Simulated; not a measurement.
Input:

Input:
```yaml
crystal:
  periodic: [false, false, false]
  atoms:
    - {symbol: C, position_ang: [-0.00000000, -0.00000000, -0.47198407]}
    - {symbol: C, position_ang: [0.00000000, 0.00000000, 0.72801579]}
    - {symbol: H, position_ang: [-0.00000000, -0.00000000, -1.53619029]}
basis:
  gaussian:
    orbitals: def2-TZVP
hamiltonian:
  xc: {name: wB97X-V}
magnetization: {spin_polarized: true, initial_magnetization: 1}
relax: {f_tol: 0.003, max_steps: 100}
```

### Question
Predict the final energy.

### Answer
-76.60593 Eh (wB97X-V/def2-TZVP). The basis has 68 functions.
